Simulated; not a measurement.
Input file:

```yaml
crystal:
  periodic: [false, false, false]
  atoms:
    - {symbol: In, position_ang: [0.000000, 0.050000, 5.162000]}
    - {symbol: H, position_ang: [0.000000, 0.000000, 5.112000]}
basis:
  gaussian: {orbitals: def2-SVPD, fitting: {mean_field: def2-universal-jkfit}}
total_charge: -1
magnetization: {spin_polarized: false, initial_magnetization: 1}
hamiltonian: {xc: {name: PBE0}}
correlation: {method: bccd_t, electrons: outside_noble_gas}
accuracy: high
scf: {lower_state_search: off}
```

```sh
$ dft run in.yaml --threads 1 --pin off --events-out ev --progress --plain --max-ram 2393MiB
```

One thing in this input was set wrong on purpose, beside settings that are merely unusual. What is the gravest fault, and what does the program do?

Atoms on top of each other. How the run ends: converged.
```
these checks for a lower state are left out or cut short: stability, starts, cluster_reference, orbital_swaps, neighbouring_geometries, increment
236 factors; integrals over basis functions are off by at most 1.1e-1 eV
mean field evaluation 1: about -1478.9450 eV, gradient 1.5e1 eV
mean field evaluation 2: about -1479.0476 eV, gradient 1.5e1 eV
mean field evaluation 4: about -1480.4804 eV, gradient 1.1e0 eV
mean field evaluation 8: about -1480.4884 eV, gradient 1.2e-3 eV
mean field evaluation 16: about -1480.4884 eV, gradient 1.1e-7 eV
mean field -1480.48836657 eV, -54.4069439605 hartree, gradient 9.5e-9 eV, S^2 0.750000; 0 other end points of the search recorded, 0 dependent functions left out
9 core orbitals not correlated: weight in the atoms' cores, before any rotation towards them, 0.996 or more for the frozen orbitals, at most 0.001 for the correlated occupied ones
reference -1454.25854929 eV, -53.4430159546 hartree; 3, 2 occupied and 28, 29 virtual orbitals, 236 factors
second order -1.51526819 eV of doubles, -0.11732666 eV of singles
cycle   1  -1.94845629 eV  change   -3.2e-1 eV  update   6.3e-2
cycle   2  -2.07000963 eV  change   -1.2e-1 eV  update   3.2e-2
cycle   3  -2.09950213 eV  change   -2.9e-2 eV  update   2.0e-2
cycle   4  -2.11544126 eV  change   -1.6e-2 eV  update   1.5e-2
cycle   5  -2.13066760 eV  change   -1.5e-2 eV  update   9.8e-3
...
cycle  22  -2.13628265 eV  change   -5.3e-8 eV  update   4.6e-8
cycle  23  -2.13628261 eV  change    4.2e-8 eV  update   1.1e-7
cycle  24  -2.13628251 eV  change    9.5e-8 eV  update   8.5e-8
cycle  25  -2.13628242 eV  change    8.9e-8 eV  update   4.8e-8
cycle  26  -2.13628239 eV  change    3.2e-8 eV  update   1.7e-8
cycle  27  -2.13628239 eV  change   -1.1e-9 eV  update   5.1e-9
cycle  28  -2.13628239 eV  change    4.7e-9 eV  update   3.0e-9
cycle  29  -2.13628238 eV  change    2.0e-9 eV  update  9.6e-10
cycle  30  -2.13628238 eV  change  -3.3e-10 eV  update  5.7e-10
cycle  31  -2.13628238 eV  change  -2.7e-10 eV  update  2.7e-10
perturbative correction -0.09339429 eV, -0.0034321768 hartree
Total energy: -1456.48822597 eV, -53.5249550611 hartree
Checks for a lower state left out: stability, starts, cluster_reference, orbital_swaps, neighbouring_geometries, increment
```

Timing: the BCCD(T)/def2-SVPD run behind this (2 atoms in its input) needed 3.2 s of wall time on one thread of Arm Neoverse V2. The host was shared, so the time is rough. The program was a development build.
